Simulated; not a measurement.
## Ligand exchange: LiF + H2S → LiSH + HF

Species: LiF, singlet; H2S (hydrogen sulfide) `S`, singlet; LiSH `[Li][SH]`, singlet; HF (hydrogen fluoride), singlet. The partners trade F for SH: Li–F and H–SH bonds give way to Li–SH and H–F.

Shapes, held fixed at every level: PBE0-D4/def2-TZVP. Programs: an electronic-structure code. The zero-point and thermal change to 298 K, harmonic and unscaled (PBE0-D4/def2-TZVP), is +2.6 kJ/mol.

Problem. Estimate ΔH(298 K) of this reaction.

Solution. The highest level, CCSD(T)/def2-TZVPP, gives ΔH(298 K) = +45.9 kJ/mol; the levels span +44.2 to +64.7. The column of differences is taken from that level and isn't an error. No measured value is set beside it here. Correlated rows may include outer-core shells of Li, which these sets cover unevenly. Core time is wall time times threads, on shared x86 and Arm servers, and rough.

```json
{"level": "HF/def2-SVP", "kind": "Hartree–Fock", "ΔH(298 K) (kJ/mol)": "+45.6", "less CCSD(T)/def2-TZVPP": "-0.3", "core time (sum over the molecules)": "–"}
{"level": "r2SCAN-D4/def2-TZVPP", "kind": "meta-GGA", "ΔH(298 K) (kJ/mol)": "+49.3", "less CCSD(T)/def2-TZVPP": "+3.4", "core time (sum over the molecules)": "6.7 s"}
{"level": "B3LYP-D4/def2-TZVPP", "kind": "global hybrid", "ΔH(298 K) (kJ/mol)": "+59.1", "less CCSD(T)/def2-TZVPP": "+13.2", "core time (sum over the molecules)": "4 s"}
{"level": "PBE0-D4/def2-TZVPP", "kind": "global hybrid", "ΔH(298 K) (kJ/mol)": "+46.1", "less CCSD(T)/def2-TZVPP": "+0.2", "core time (sum over the molecules)": "3 s"}
{"level": "r2SCAN0-D4/def2-TZVPP", "kind": "global hybrid", "ΔH(298 K) (kJ/mol)": "+44.2", "less CCSD(T)/def2-TZVPP": "-1.7", "core time (sum over the molecules)": "6.6 s"}
{"level": "MP2/def2-SVP", "kind": "perturbation theory", "ΔH(298 K) (kJ/mol)": "+62.3", "less CCSD(T)/def2-TZVPP": "+16.4", "core time (sum over the molecules)": "–"}
{"level": "CCSD(T)/def2-SVP", "kind": "coupled cluster or CI", "ΔH(298 K) (kJ/mol)": "+64.7", "less CCSD(T)/def2-TZVPP": "+18.8", "core time (sum over the molecules)": "1.7 s"}
{"level": "CCSD(T)/def2-TZVPP", "kind": "coupled cluster or CI", "ΔH(298 K) (kJ/mol)": "+45.9", "less CCSD(T)/def2-TZVPP": "0.0", "core time (sum over the molecules)": "4.3 s"}
```

Wall time of the runs with 2 to 3 atoms in the input: CCSD(T)/def2-SVP single point (4 runs), 0.15 to 0.41 s each; PBE0-D4/def2-TZVPP single point (4 runs), 0.15 to 0.7 s each; B3LYP-D4/def2-TZVPP single point (4 runs), 0.25 to 0.86 s each; CCSD(T)/def2-TZVPP single point (4 runs), 0.25 to 0.96 s each; r2SCAN-D4/def2-TZVPP single point (4 runs), 0.45 to 1.7 s each; r2SCAN0-D4/def2-TZVPP single point (4 runs), 0.45 to 1 s each; PBE0-D4/def2-TZVP vibrational analysis (4 runs), 1.2 to 5.5 s each. They ran on 2 threads of AMD EPYC 7R13 (where recorded). This isn't a like-for-like benchmark. Some hosts were shared with other jobs. The program was a development build.
